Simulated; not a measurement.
# NaPd₃: from a trial structure to a relaxed crystal

The calculation used DFT PBE, scalar-relativistic, plane waves, PAW. Cutoff 420 eV, Γ-centred k mesh, Gaussian smearing, no spin polarisation in the final step.

NaPd₃ was placed on the A15 structure type (Pm-3n, No. 223), with Na in place of Si, Pd in place of Cr, at a guessed volume.

```
CELL_PARAMETERS angstrom
5.04203 0.00000 0.00000
0.00000 5.04203 0.00000
0.00000 0.00000 5.04203
ATOMIC_POSITIONS crystal
Na 0.00000 0.00000 0.00000
Na 0.50000 0.50000 0.50000
Pd 0.00000 0.50000 0.25000
Pd 0.00000 0.50000 0.75000
Pd 0.25000 0.00000 0.50000
Pd 0.75000 0.00000 0.50000
Pd 0.50000 0.75000 0.00000
Pd 0.50000 0.25000 0.00000
```

Cell and atoms relax at zero pressure; the relaxation can't lower the symmetry of the start. After a coarse first stage the cell is made exact in the group found at 0.06 Å.

The zero of energy is the elements' standard structures at the same level; no fitted shifts are applied.

Which crystal results?

It keeps Pm-3n (No. 223). The result has the A15 structure. Conventional cell: a = 5.131 Å. Na has 12 Pd at 2.87 Å; Pd has 2 Pd at 2.57 Å, 4 Na at 2.87 Å and 8 Pd at 3.14 Å.

```xyz
8
Lattice="5.1306 0.0000 0.0000 0.0000 5.1306 0.0000 0.0000 0.0000 5.1306" Properties=species:S:1:pos:R:3 pbc="T T T"
Na    0.0000    0.0000    0.0000
Na    2.5653    2.5653    2.5653
Pd    0.0000    2.5653    1.2826
Pd    0.0000    2.5653    3.8479
Pd    1.2826    0.0000    2.5653
Pd    3.8479    0.0000    2.5653
Pd    2.5653    3.8479    0.0000
Pd    2.5653    1.2826    0.0000
```

What are its volume, energy, density and gap?

The volume per atom is 16.88 Å³. The density is 8.42 g/cm³. The energy over the elements is 0.16 eV/atom and the gap on the 8×8×8 mesh is 0 eV (a metal).

The final run used a 8×8×8 mesh on its 8-atom cell and 0.10 eV smearing. For metals, differences of a few meV/atom aren't resolved. A structure relaxed within its symmetry needn't be a true minimum. The steps took about 60 core-seconds in all.

Cost: 3 runs of about 0.95 core-minutes in all, on Intel Xeon 6975P-C (Granite Rapids) (shared hosts).